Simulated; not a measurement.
Input file:

```yaml
crystal:
  periodic: [false, false, false]
  atoms:
    - {symbol: Ge, position_ang: [0.000000, -0.021521, 0.001520]}
    - {symbol: H, position_ang: [0.000000, 0.807395, -1.460896]}
    - {symbol: H, position_ang: [0.000000, 0.743599, 1.351382]}
basis:
  gaussian: {orbitals: 6-31G}
total_charge: 1
magnetization: {spin_polarized: false, initial_magnetization: 1}
correlation: {method: mp2, electrons: valence}
```

```sh
$ dft run in.yaml --threads 1 --pin off --events-out ev --progress --plain --max-ram 2393MiB
```

(1) Roughly how long does this take on 1 thread of AMD EPYC, shared host, and how much host memory?

```
314 factors; integrals over basis functions are off by at most 5.8e-4 eV
mean field evaluation 1: about -56485.8490 eV, gradient 6.1e0 eV
mean field evaluation 2: about -56485.8653 eV, gradient 6.2e0 eV
mean field evaluation 4: about -56486.1920 eV, gradient 6.2e-1 eV
mean field evaluation 8: about -56486.1961 eV, gradient 1.8e-1 eV
mean field -56486.19626941 eV, -2075.8294251818 hartree, gradient 3.4e-6 eV, S^2 0.750000; 0 other end points of the search recorded, 0 dependent functions left out
mean field evaluation 16: about -56486.1762 eV, gradient 1.8e0 eV
9 core orbitals not correlated: weight in the atoms' cores, before any rotation towards them, 1.000 or more for the frozen orbitals, at most 0.000 for the correlated occupied ones
reference -56486.19626941 eV, -2075.8294251818 hartree; 8, 7 occupied and 16, 17 virtual orbitals, 314 factors
second order -5.23615507 eV of doubles, -0.01547536 eV of singles
Total energy: -56491.44789984 eV, -2076.0224190404 hartree
```

Results:

(1) 1.7 s wall and 0.16 GiB.
